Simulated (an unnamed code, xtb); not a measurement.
# Ligand exchange: NaNH2 + C3H8S → NaSH + C3H9N

Species: NaNH2 `[NH2][Na]`, singlet; C3H8S (2-propanethiol) `CC(C)S`, singlet; NaSH `[Na][SH]`, singlet; C3H9N `CC(C)N`, singlet. The partners trade NH2 for SH: Na–NH2 and C–SH bonds give way to Na–SH and C–NH2.

Shapes, held fixed at every level: PBE0-D4/def2-TZVP. Flexible molecules stand in one conformer, not always the lowest. Programs: unnamed code, xtb 6.7.1, xtb 6.7.1 later snapshot. The zero-point and thermal change to 298 K, harmonic and unscaled (PBE0-D4/def2-TZVP), is +7.5 kJ/mol.

(1) Estimate ΔH(298 K) of this reaction.

Answers

(1) The highest level, CCSD(T)/def2-TZVPP, gives ΔH(298 K) = -119.4 kJ/mol; the levels span -166.1 to -113.1. The column of differences is taken from that level and isn't an error. No measured value is set beside it here. Outer-core shells of Na are correlated in most correlated rows, in sets that cover them unevenly.

| level | kind | ΔH(298 K) (kJ/mol) | less CCSD(T)/def2-TZVPP |
| --- | --- | --- | --- |
| GFN2-xTB | semi-empirical | -166.1 | -46.7 |
| HF/def2-SVP | Hartree–Fock | -165.8 | -46.4 |
| HF/def2-TZVPP | Hartree–Fock | -147.8 | -28.4 |
| r2SCAN0-D4/def2-TZVPP | global hybrid | -127.3 | -7.9 |
| wB97M-V/def2-TZVPP | range-separated hybrid | -120.0 | -0.6 |
| wB97X-V/def2-TZVPP | range-separated hybrid | -121.6 | -2.2 |
| MP2/def2-SVP | perturbation theory | -128.9 | -9.5 |
| MP2/def2-TZVPP | perturbation theory | -113.1 | +6.3 |
| CCSD(T)/def2-TZVPP | coupled cluster or CI | -119.4 | 0.0 |

Time and hardware: 37 timed runs behind this, on 1 to 4 threads of various AMD EPYC, Arm Neoverse and Intel Xeon processors (where recorded). For example: PBE0-D4/def2-TZVP vibrational analysis in the unnamed code (4 runs, 3 to 13 atoms), 5.5 s to 1.7 min each on 2 to 4 threads. Each time covers all that its run computed. Some hosts were shared, and the unnamed code was a development build.
